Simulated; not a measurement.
Input (wB97X-V/def2-TZVPD):

Input:
```yaml
crystal:
  periodic: [false, false, false]
  atoms:
    - {symbol: O, position_ang: [1.13995611, -0.25449883, 0.02054648]}
    - {symbol: O, position_ang: [0.00546174, 0.47936869, 0.02574851]}
    - {symbol: O, position_ang: [-1.14541786, -0.22486987, -0.04629499]}
basis:
  gaussian:
    orbitals: def2-TZVPD
hamiltonian:
  xc: {name: wB97X-V}
total_charge: -1
magnetization: {spin_polarized: true, initial_magnetization: 1}
output: {forces: true}
```

End of the output:

```
WARN dft: RAYON_NUM_THREADS=1 ignored (pool sized by the plan → 1); use --threads N
Functional definition: wB97X-V
integrals: 0.04 GiB planned
552 factors; their error is unknown
integrals: 0.07 GiB planned
156 factors; integrals over basis functions are off by at most 2.4e-5 eV
mean field: 0.52 GiB planned
mean field evaluation 1: about -6130.7834 eV, gradient 4.2e1 eV
mean field evaluation 2: about -6125.7824 eV, gradient 6.3e1 eV
mean field evaluation 4: about -6136.7669 eV, gradient 2.5e0 eV
mean field evaluation 8: about -6136.8027 eV, gradient 3.0e-2 eV
mean field evaluation 16: about -6136.8028 eV, gradient 1.2e-4 eV
mean field -6136.80275037 eV, -225.5233414019 hartree, gradient 7.6e-5 eV, S^2 0.755416; 0 other end points of the search recorded, 0 dependent functions left out
the calculation of the forces begins
reference -6136.80274853 eV, -225.5233413342 hartree; 13, 12 occupied and 107, 108 virtual orbitals, 552 factors
Total energy: -6136.80274853 eV, -225.5233413342 hartree
Atom 0 at     1.139956    -0.254499     0.020546 Å, force    -0.884560     0.403938    -0.004924 eV/Å
Atom 1 at     0.005462     0.479369     0.025749 Å, force    -0.008942    -0.784825    -0.042156 eV/Å
Atom 2 at    -1.145418    -0.224870    -0.046295 Å, force     0.893502     0.380886     0.047080 eV/Å
Dipole moment:     0.002588     0.227103     0.012198 e Å
```
